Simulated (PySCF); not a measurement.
These 8 structures share the formula C5H5N. The calculation used PBE0-D3(BJ)/def2-SVP geometry optimisation, gas phase in PySCF. Energies are electronic, without zero-point or thermal terms, for one conformer each. No frequencies were run at this level. Point groups hold within 0.08 Å.

Question: Rank from lowest to highest electronic energy at this level (kJ/mol).
A. `[CH:1]#[C:2][C:3](=[CH2:4])[N:5]=[CH2:6]` with C2–C3–N5–C6 0°
B. `[CH2:1]=[CH:2]/[CH:3]=[CH:4]\[C:5]#[N:6]` with C1–C2–C3–C4 180°
C. `N#C[C@H]1[C@H]2C[C@@H]12`
D. `[CH:1]#[C:2]/[CH:3]=[CH:4]/[N:5]=[CH2:6]` with C3–C4–N5–C6 180°
E. `N#C[C@]12C[C@H]1C2`
F. `c1ccncc1`
G. `[N:1]#[C:2][CH2:3][C:4]1=[CH:5][CH2:6]1` with C2–C3–C4–C5 0°
H. `N#CC1=CCC1`

Answer: F (0.0), B (157.7), H (179.8), E (229.6), C (240.9), G (293.4), D (318.4), A (329.8).

As drawn, the lowest has an aromatic ring, which the highest lacks; the highest has a C≡C bond, a C=N bond and a C=C bond outside aromatic rings, which the lowest lacks.

```json
{"SMILES": "c1ccncc1", "E (Eh)": "-247.81918", "E rel (kJ/mol)": "0.0", "dipole (D)": "2.17", "point group": "C2v", "A, B, C (MHz)": "6050, 5837, 2971"}
{"SMILES": "C=C/C=C\\C#N", "E (Eh)": "-247.75912", "E rel (kJ/mol)": "157.7", "dipole (D)": "4.14", "point group": "Cs", "A, B, C (MHz)": "9938, 2008, 1670"}
{"SMILES": "N#CC1=CCC1", "E (Eh)": "-247.75070", "E rel (kJ/mol)": "179.8", "dipole (D)": "4.31", "point group": "Cs", "A, B, C (MHz)": "12598, 2369, 2046"}
{"SMILES": "N#C[C@]12C[C@H]1C2", "E (Eh)": "-247.73174", "E rel (kJ/mol)": "229.6", "dipole (D)": "3.94", "point group": "Cs", "A, B, C (MHz)": "8901, 2907, 2499"}
{"SMILES": "N#C[C@H]1[C@H]2C[C@@H]12", "E (Eh)": "-247.72741", "E rel (kJ/mol)": "240.9", "dipole (D)": "4.61", "point group": "Cs", "A, B, C (MHz)": "9651, 2840, 2582"}
{"SMILES": "N#CCC1=CC1", "E (Eh)": "-247.70742", "E rel (kJ/mol)": "293.4", "dipole (D)": "3.20", "point group": "Cs", "A, B, C (MHz)": "12364, 2045, 1795"}
{"SMILES": "C#C/C=C/N=C", "E (Eh)": "-247.69792", "E rel (kJ/mol)": "318.4", "dipole (D)": "1.52", "point group": "Cs", "A, B, C (MHz)": "29939, 1487, 1417"}
{"SMILES": "C#CC(=C)N=C", "E (Eh)": "-247.69355", "E rel (kJ/mol)": "329.8", "dipole (D)": "1.30", "point group": "Cs", "A, B, C (MHz)": "5007, 3712, 2132"}
```

Time and hardware: 8 timed runs behind this (PBE0-D3(BJ)/def2-SVP geometry optimisation; inputs of 11 atoms) took 6.8 to 28 s of wall time each (median 19 s), on one thread of AMD EPYC 9R45 or Intel Xeon 6975P-C (where recorded). Some hosts were shared with other jobs, which can slow a run.
